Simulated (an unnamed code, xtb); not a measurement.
One start relaxed at several levels (xtb for GFN2-xTB, else the unnamed code in def2-TZVP; the unnamed code runs unrestricted): [ethanol]+ (intended: bonds 1 C–C, 5 C–H, 1 C–O, 1 H–O), positions of C1 and O3 exchanged.

```xyz
9

C     -0.4468     1.1547    -1.0106
C      0.1843    -0.0534    -0.6514
O     -0.1063    -0.4664     0.7875
H      0.3589    -1.4249     0.9992
H     -1.1786    -0.5524     0.9418
H      0.2880     0.2727     1.4837
H      1.2715     0.0242    -0.8040
H     -0.2091    -0.7977    -1.3472
H     -0.1618     1.8431    -0.3989
```
Charge +1, spin multiplicity 2.

Bonds are judged by distance (1.2 times the sum of covalent radii, 1.32 for bridging hydrogen, 1.5 where pieces are held stiffly; atoms across a flat four-ring of two O, N, S or halogen bridges, and doubly bridged s-block atoms, are not joined).

The multiplicity alone is fixed; the levels may sit in different spatial states.

```csv
level,first stationary point,lowering from it (kcal/mol),final structure,point group,C–C bonds (Å),C–H bonds (Å),O–H bonds (Å),lowest mode (cm⁻¹),"rough cost (core-s, shared machine)"
GFN2-xTB,minimum of the loosely bound pieces,0.0,"complex of C2H4 + H2O (closest contact O···H 1.6 Å, total charge +1)",C1,1.294,1.083 to 1.148,0.967,77,-
r2SCAN0,minimum of the loosely bound pieces,0.0,[?],C1,[?],[?],[?],35,400
```

Task: Estimate the withheld r2SCAN0 entries.

Result: 
- r2SCAN0, final structure: complex of C2H4 + H2O (closest contact O···H 1.8 Å, total charge +1)
- r2SCAN0, C–C bonds (Å): 1.376
- r2SCAN0, C–H bonds (Å): 1.086 to 1.105
- r2SCAN0, O–H bonds (Å): 0.958

Which piece holds the charge and spin is not read from the run. Distances between the pieces and their soft modes are only loosely converged.
GFN2-xTB: Another start of this set ends 23.9 kcal/mol lower at this level (the intended structure, bonds 1 C–C, 5 C–H, 1 C–O, 1 H–O; Cs).
GFN2-xTB: This xTB method has no spin polarisation; the multiplicity only sets the occupations.
r2SCAN0: Another start of this set ends 6.49 kcal/mol lower at this level (the intended structure, bonds 1 C–C, 5 C–H, 1 C–O, 1 H–O; C1).
r2SCAN0: At the end point <S²> = 0.76.
